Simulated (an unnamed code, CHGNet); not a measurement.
## 1T (CdI2-type) SnSe₂: equilibrium volume per atom by level of theory

No measured value is used here.

| level (code) | value (Å³/atom) |
|---|---|
| CHGNet 0.3.0 | 30.74 |
| LDA (unnamed code) | (withheld) |
| PBE (unnamed code) | 30.40 |
| PBE+SOC (unnamed code) | 30.32 |
| PBE-D3(BJ) (unnamed code) | 25.57 |
| r²SCAN (unnamed code) | 27.80 |
| r²SCAN-D4 (unnamed code) | 26.60 |
| PBE0-D4 (unnamed code) | (withheld) |

### Question
Complete the blanks.

### Answer

- LDA (unnamed code), value (Å³/atom): 24.57
- PBE0-D4 (unnamed code), value (Å³/atom): 25.15

CHGNet 0.3.0: the structure is the same 1T one with widely spaced layers, much as under PBE, on whose data the potential was trained. LDA: LDA has no dispersion term either, though it tends to give short spacings of layers, chains or molecules. PBE, PBE+SOC, r²SCAN: for a layered or molecular solid the relaxed cell lies over 5 % above the published volume, where the minimum can be shallow. PBE, PBE+SOC, r²SCAN: the cell comes from a level without a dispersion term, which matters for the spacing of layers, chains or molecules. PBE and PBE+SOC: the minimum is so shallow that their small difference lies within the uncertainty of the fits and shows no effect of spin–orbit coupling. Cutoffs and k meshes differ between the levels. The unnamed code's density-functional and Hartree–Fock values are scalar-relativistic unless marked +SOC, with PAW data made under PBE.

Machine-learned potentials (CHGNet 0.3.0) are trained on DFT data: a solid inside that data is no test of them.
